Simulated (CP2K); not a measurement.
# PM3 run of CH6OSi (SMILES CO[SiH3])

Aim: the vertical electron affinity of CH6OSi at PM3, from 2 runs. 

The results are computed with CP2K 2026.2.

2 further runs of the same task are left out: 1 that didn't finish, 1 set aside as unsound or not needed.

## 1. The molecule

CH6OSi: 9 atoms, total charge 0, spin state singlet. As SMILES, `CO[SiH3]`. The shape is that of a PBE0-D4/def2-TZVP optimisation.

Bond lengths: C1–O2 1.408 Å, O2–Si3 1.642 Å, C1–H4 1.096 Å, C1–H5 1.091 Å, C1–H6 1.096 Å, Si3–H7 1.481 Å, Si3–H8 1.490 Å, Si3–H9 1.490 Å. Some angles: C1–O2–Si3 122.4°, O2–C1–H4 111.5°, O2–C1–H5 108.3°, O2–C1–H6 111.5°, O2–Si3–H7 106.5°, O2–Si3–H8 110.9°, O2–Si3–H9 110.9°, H4–C1–H5 108.4°, H4–C1–H6 108.5°, H5–C1–H6 108.4°.

## 2. The energy at PM3

calc.inp reads:

```
&GLOBAL
  PROJECT_NAME calc
  RUN_TYPE ENERGY
  PRINT_LEVEL MEDIUM
&END

&FORCE_EVAL
  METHOD QUICKSTEP
  &DFT
    &QS
      METHOD PM3
      EPS_DEFAULT 1.0E-10
      &SE
        &COULOMB
          CUTOFF [angstrom] 50
          RC_RANGE [angstrom] 0
        &END
        &EXCHANGE
          CUTOFF [angstrom] 50
          RC_RANGE [angstrom] 0
        &END
      &END
    &END
    &POISSON
      PERIODIC NONE
      POISSON_SOLVER ANALYTIC
    &END
    &SCF
      SCF_GUESS ATOMIC
      EPS_SCF 1.0E-07
      MAX_SCF 50
      &OT
        MINIMIZER DIIS
        PRECONDITIONER FULL_ALL
      &END
      &OUTER_SCF
        EPS_SCF 1.0E-07
        MAX_SCF 8
      &END
    &END
    &PRINT
      &MOMENTS
        PERIODIC F
        REFERENCE COM
        MAX_MOMENT 1
      &END
      &MO_CUBES
        NLUMO 5
        NHOMO -1
        WRITE_CUBE F
      &END
      &HIRSHFELD OFF
      &END
    &END
  &END
  &SUBSYS
    &CELL
      ABC 13.1 13.6 13.7
      PERIODIC NONE
    &END
    &COORD
      C      5.891500     7.949850     5.846150
      O      6.942300     7.069450     6.168050
      Si     6.818000     5.951550     7.364350
      H      4.993200     7.405850     5.530850
      H      6.217700     8.585250     5.021250
      H      5.629800     8.591550     6.695850
      H      8.106800     5.223550     7.394950
      H      5.695800     5.008450     7.095550
      H      6.560800     6.605250     8.678750
    &END
  &END
&END
```

Started as:

```sh
$ OMP_NUM_THREADS=1 cp2k.psmp -i calc.inp -o calc.out
```

Log:

```text
CP2K| version string:                                       CP2K version 2026.2
[...]
 GLOBAL| Method name                                                        CP2K
[...]
 GLOBAL| Run type                                                         ENERGY
[...]
                             - Atoms:                                          9
[...]
                             - Spherical basis functions:                     18
[...]
 Number of electrons:                                                         20
[...]
     1 OT DIIS     0.15E+00    0.0     0.44283326       -17.2419734844 -1.72E+01
[...]
     5 OT DIIS     0.15E+00    0.0     0.00000006       -21.2276333055 -3.16E-12
  *** SCF run converged in     5 steps ***
  Core-core repulsion energy [eV]:                            985.73113393516235
  Core Hamiltonian energy [eV]:                              -885.67281135469977
  Two-electron integral energy [eV]:                        -1355.38320164621018
  Electronic energy [eV]:                                   -1563.36441217780475
  Total energy [eV]:                                         -577.63327824264263
  Atomic reference energy [eV]:                               575.04985033264768
  Heat of formation [kcal/mol]:                               -59.57526760883731
[...]
 SE_DIPOLE| Moment [Debye]          0.88850389       0.07822610      -0.55719856
 SE_DIPOLE| Derivative [a.u.]       0.00000000       0.00000000       0.00000000
 *** WARNING in qs_scf_post_se.F:140 :: Printing of MO cube files not ***
 *** implemented for Semi-Empirical method.                           ***
 ENERGY| Total FORCE_EVAL ( QS ) energy [hartree]            -21.227633305517021
[...]
```

It took 1 s on 1 thread of Arm Neoverse N1, shared host; peak memory 0.14 GiB.

## 3. The doublet anion

gas.inp reads:

```
&GLOBAL
   PROJECT_NAME gas
   RUN_TYPE ENERGY
   PRINT_LEVEL MEDIUM
&END GLOBAL

&FORCE_EVAL
   METHOD QS
   &DFT
      CHARGE -1
      MULTIPLICITY 2
      SPIN_POLARIZED T
      ! Quickstep
      &QS
         METHOD PM3
         EPS_DEFAULT 1.0E-10
         &SE
            &COULOMB
               CUTOFF [angstrom] 50
               RC_RANGE [angstrom] 0
            &END COULOMB
            &EXCHANGE
               CUTOFF [angstrom] 50
               RC_RANGE [angstrom] 0
            &END EXCHANGE
         &END SE
      &END QS
      &POISSON
         PERIODIC NONE
         POISSON_SOLVER ANALYTIC
      &END POISSON
      &SCF
         SCF_GUESS ATOMIC
         EPS_SCF 1.0E-07
         MAX_SCF 40
         &OT ON
            MINIMIZER DIIS
            PRECONDITIONER FULL_SINGLE_INVERSE
         &END OT
         &OUTER_SCF
            EPS_SCF 1.0E-07
            MAX_SCF 5
         &END OUTER_SCF
      &END SCF
      &PRINT
         &MOMENTS
            PERIODIC F
            REFERENCE COM
            MAX_MOMENT 1
         &END MOMENTS
         &MO_CUBES
            NLUMO 5
            NHOMO -1
            WRITE_CUBE F
         &END MO_CUBES
         &HIRSHFELD OFF
         &END HIRSHFELD
      &END PRINT
   &END DFT
   &SUBSYS
      &CELL
         ABC [angstrom] 13.1 13.6 13.7
         PERIODIC NONE
      &END CELL
      &COORD
         C      5.891500     7.949850     5.846150
         O      6.942300     7.069450     6.168050
         Si     6.818000     5.951550     7.364350
         H      4.993200     7.405850     5.530850
         H      6.217700     8.585250     5.021250
         H      5.629800     8.591550     6.695850
         H      8.106800     5.223550     7.394950
         H      5.695800     5.008450     7.095550
         H      6.560800     6.605250     8.678750
      &END COORD
   &END SUBSYS
&END FORCE_EVAL
```

Started as:

```sh
$ OMP_NUM_THREADS=1 cp2k.psmp -i gas.inp > gas.out 2>&1
```

Log:

```text
CP2K| version string:                                       CP2K version 2026.2
[...]
 GLOBAL| Method name                                                        CP2K
[...]
 GLOBAL| Run type                                                         ENERGY
[...]
                             - Atoms:                                          9
[...]
                             - Spherical basis functions:                     18
[...]
 Number of electrons:                                                         11
[...]
     1 OT DIIS     0.80E-01    0.0     0.16112544       -17.3262196678 -1.73E+01
[...]
    17 OT DIIS     0.80E-01    0.0     0.00000009       -21.2065345732 -1.94E-12
  *** SCF run converged in    17 steps ***
  Core-core repulsion energy [eV]:                            985.73113393516235
  Core Hamiltonian energy [eV]:                              -903.67064134893951
  Two-electron integral energy [eV]:                        -1318.23929025144935
  Electronic energy [eV]:                                   -1562.79028647466430
  Total energy [eV]:                                         -577.05915253950184
  Atomic reference energy [eV]:                               575.04985033264768
  Heat of formation [kcal/mol]:                               -46.33561332106173
[...]
 SE_DIPOLE| Moment [Debye]          1.74380071      -3.76867767       2.86606776
 SE_DIPOLE| Derivative [a.u.]       0.00000000       0.00000000       0.00000000
 *** WARNING in qs_scf_post_se.F:140 :: Printing of MO cube files not ***
 *** implemented for Semi-Empirical method.                           ***
 ENERGY| Total FORCE_EVAL ( QS ) energy [hartree]            -21.206534573230297
[...]
```

It took 2.4 s on 1 thread of Arm Neoverse N1, shared host; peak memory 0.14 GiB.

## 4. Outcome

Level: PM3.

```
                                         quantity           value
                     singlet CH6OSi: total energy    -21.22763 Eh
                    singlet CH6OSi: dipole moment          1.05 D
                singlet CH6OSi: heat of formation  -59.6 kcal/mol
                      doublet anion: total energy    -21.20653 Eh
                 doublet anion: heat of formation  -46.3 kcal/mol
vertical electron affinity (to the doublet anion)       -0.574 eV
```

In words: The anion lies 0.57 eV (55.4 kJ/mol) above the neutral: the electron isn't bound at this level.
